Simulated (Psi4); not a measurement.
**U-wB97M-V/aug-cc-pVDZ run of C3H2N (SMILES C#CC=[N])**

What is the vertical doublet–quartet gap of C3H2N at U-wB97M-V/aug-cc-pVDZ? 

The results are computed with Psi4 1.11.

2 further runs of the same task are left out: 2 set aside as unsound or not needed.

### 1 The molecule

The species is C3H2N (6 atoms), meant as a doublet with charge 0. As SMILES, `C#CC=[N]`. Geometry: relaxed at GFN2-xTB.

Bond lengths: C1–C2 1.200 Å, C2–C3 1.424 Å, C3–N4 1.226 Å, C1–H5 1.050 Å, C3–H6 1.105 Å. Angles: C1–C2–C3 179.0°, C2–C3–N4 128.6°, C2–C1–H5 179.3°, C2–C3–H6 111.3°, N4–C3–H6 120.1°.

### 2 A single-point energy at U-wB97M-V/aug-cc-pVDZ

input.json

```json
{
 "schema_name": "qcschema_input",
 "schema_version": 1,
 "molecule": {
  "schema_name": "qcschema_molecule",
  "schema_version": 2,
  "symbols": ["C", "C", "C", "N", "H", "H"],
  "geometry": [1.96072314, -1.05004522, -1.8505332, 0.41502165, -0.22449946, -0.41162014, -1.40669323, 0.72253678, 1.32706017, -2.76546301, -0.4609231, 2.78301856, 3.30036888, -1.79408709, -3.11064038, -1.50393854, 2.80703698, 1.2626961],
  "molecular_charge": 0,
  "molecular_multiplicity": 2,
  "fix_symmetry": "c1",
  "fix_com": true,
  "fix_orientation": true
 },
 "driver": "energy",
 "model": {
  "method": "wb97m-v",
  "basis": "aug-cc-pVDZ"
 },
 "keywords": {
  "reference": "uks",
  "puream": true,
  "e_convergence": 1e-09,
  "d_convergence": 1e-08,
  "scf_type": "pk",
  "dft_radial_points": 99,
  "dft_spherical_points": 590,
  "maxiter": 200
 }
}
```

Command:

```bash
$ psi4 --qcschema input.json -n 1 --memory 1600MB
```

stdout:

```text
[...]
  Running in c1 symmetry.
[...]
  Nuclear repulsion =   83.731757524852426
[...]
  Multiplicity = 2
[...]
  Nalpha       = 14
  Nbeta        = 13
[...]
    Number of basis functions: 110
[...]
   @UKS iter   1:  -169.95595729786552   -9.60329e-01   3.99534e-03 DIIS/ADIIS
[...]
   @UKS iter  17:  -170.07590585384469   -6.82121e-12   8.89644e-09 DIIS
[...]
   @S^2 Observed:                7.647148835E-01
[...]
    Orbital Energies [Eh]
    ---------------------
    Alpha Occupied:
       1A    -14.575721     2A    -10.437599     3A    -10.397926
       4A    -10.391128     5A     -1.080483     6A     -0.914777
       7A     -0.784765     8A     -0.666128     9A     -0.630266
      10A     -0.522081    11A     -0.509117    12A     -0.410151
      13A     -0.399386    14A     -0.382539
    Alpha Virtual:
      15A      0.013940    16A      0.015013    17A      0.024462
      18A      0.062079    19A      0.066338    20A      0.067428
      21A      0.073299    22A      0.107312    23A      0.110751
      24A      0.121694    25A      0.134521    26A      0.137919
[...]
  @UKS Final Energy:  -170.07590585384469
   => Energetics <=
    Nuclear Repulsion Energy =             83.7317575248524264
    One-Electron Energy =                -393.4153467468358372
    Two-Electron Energy =                 156.3382969400139189
    DFT Exchange-Correlation Energy =     -16.8397448376624084
    Empirical Dispersion Energy =           0.0000000000000000
    VV10 Nonlocal Energy =                  0.1091312657872347
    Total Energy =                       -170.0759058538446880
[...]
 Multipole Moments:
 ------------------------------------------------------------------------------------
     Multipole            Electronic (a.u.)      Nuclear  (a.u.)        Total (a.u.)
 ------------------------------------------------------------------------------------
 L = 1.  Multiply by 2.5417464519 to convert [e a0] to [Debye]
 Dipole X            :         12.4000271          -11.7475014            0.6525258
 Dipole Y            :          5.9453357           -5.5255592            0.4197765
 Dipole Z            :        -12.7028335           12.0226266           -0.6802069
 Magnitude           :                                                    1.0318350
[...]
```

The result, in JSON:

```text
{
 "driver": "energy",
 "model": {
  "method": "wb97m-v",
  "basis": "aug-cc-pVDZ"
 },
 "success": true,
 "return_result": -170.0759058538447,
 "properties": {
  "calcinfo_nbasis": 110,
  "calcinfo_nmo": 110,
  "calcinfo_nalpha": 14,
  "calcinfo_nbeta": 13,
  "calcinfo_natom": 6,
  "nuclear_repulsion_energy": 83.73175752485243,
  "return_energy": -170.0759058538447,
  "scf_one_electron_energy": -393.41534674683584,
  "scf_two_electron_energy": 156.33829694001392,
  "scf_vv10_energy": 0.1091312657872347,
  "scf_xc_energy": -16.83974483766241,
  "scf_dipole_moment": [0.6525257711721704, 0.41977646058191365, -0.6802068694728263],
  "scf_total_energy": -170.0759058538447,
  "scf_iterations": 17
 }
}
```

Wall time 4.4 min (1 thread of Intel Xeon Platinum 8259CL at 2.50GHz (Skylake/Cascade Lake), shared host); peak memory 0.69 GiB.

### 3 The quartet at the same level

c3h2n.in

```
memory 1.6 GB

molecule system {
  0 4
  C      1.037570    -0.555660    -0.979260
  C      0.219620    -0.118800    -0.217820
  C     -0.744390     0.382350     0.702250
  N     -1.463420    -0.243910     1.472710
  H      1.746480    -0.949390    -1.646080
  H     -0.795850     1.485420     0.668190
  units angstrom
  symmetry c1
  no_reorient
  no_com
}

set {
  reference            uks
  puream               true
  e_convergence        1e-09
  d_convergence        1e-08
  scf_type             pk
  dft_radial_points    99
  dft_spherical_points 590
  maxiter              200
}

energy("wb97m-v/aug-cc-pVDZ")
print_variables()
```

Command:

```bash
$ psi4 -i c3h2n.in -o c3h2n.out -n 1
```

c3h2n.out:

```text
[...]
  Running in c1 symmetry.
[...]
  Nuclear repulsion =   83.731757509913436
[...]
  Multiplicity = 4
[...]
  Nalpha       = 15
  Nbeta        = 12
[...]
    Number of basis functions: 110
[...]
   @UKS iter   1:  -169.80020862235176   -8.04581e-01   3.80997e-03 DIIS/ADIIS
[...]
   @UKS iter  20:  -169.91738587874744   -5.10738e-11   7.79079e-09 DIIS
[...]
   @S^2 Observed:                3.758874536E+00
[...]
    Orbital Energies [Eh]
    ---------------------
    Alpha Occupied:
       1A    -14.564302     2A    -10.429327     3A    -10.416793
       4A    -10.415818     5A     -1.091542     6A     -0.953302
       7A     -0.789488     8A     -0.681638     9A     -0.631664
      10A     -0.540746    11A     -0.525436    12A     -0.461050
      13A     -0.439130    14A     -0.383891    15A     -0.231607
    Alpha Virtual:
      16A      0.011864    17A      0.024734    18A      0.058774
      19A      0.063594    20A      0.064965    21A      0.069258
      22A      0.103759    23A      0.110336    24A      0.114576
      25A      0.129203    26A      0.130640    27A      0.137682
[...]
  @UKS Final Energy:  -169.91738587874744
   => Energetics <=
    Nuclear Repulsion Energy =             83.7317575099134359
    One-Electron Energy =                -393.1335055929973805
    Two-Electron Energy =                 156.2388845217194842
    DFT Exchange-Correlation Energy =     -16.8636041842814031
    Empirical Dispersion Energy =           0.0000000000000000
    VV10 Nonlocal Energy =                  0.1090818668983944
    Total Energy =                       -169.9173858787474387
[...]
 Multipole Moments:
 ------------------------------------------------------------------------------------
     Multipole            Electronic (a.u.)      Nuclear  (a.u.)        Total (a.u.)
 ------------------------------------------------------------------------------------
 L = 1.  Multiply by 2.5417464519 to convert [e a0] to [Debye]
 Dipole X            :         12.5841693          -11.7475014            0.8366680
 Dipole Y            :          5.7740979           -5.5255592            0.2485387
 Dipole Z            :        -12.8705297           12.0226266           -0.8479031
 Magnitude           :                                                    1.2168502
[...]
```

Wall time 5.2 min (1 thread of Intel Xeon Platinum 8259CL at 2.50GHz (Skylake/Cascade Lake), shared host); peak memory 0.69 GiB.

### 4 Outcome

Level: U-wB97M-V/aug-cc-pVDZ.

```
                                        quantity          value
                           doublet: total energy  -170.07591 Eh
                          doublet: dipole moment         2.62 D
     doublet: HOMO energy (highest over α and β)      -10.41 eV
      doublet: LUMO energy (lowest over α and β)       -0.70 eV
                                   doublet: ⟨S²⟩          0.765
                           quartet: total energy  -169.91739 Eh
                          quartet: dipole moment         3.09 D
     quartet: HOMO energy (highest over α and β)       -6.30 eV
      quartet: LUMO energy (lowest over α and β)       -3.73 eV
                                   quartet: ⟨S²⟩          3.759
vertical energy of the quartet above the doublet       4.314 eV
```

What this shows: At this shape the quartet lies 4.31 eV (416 kJ/mol) above the doublet.
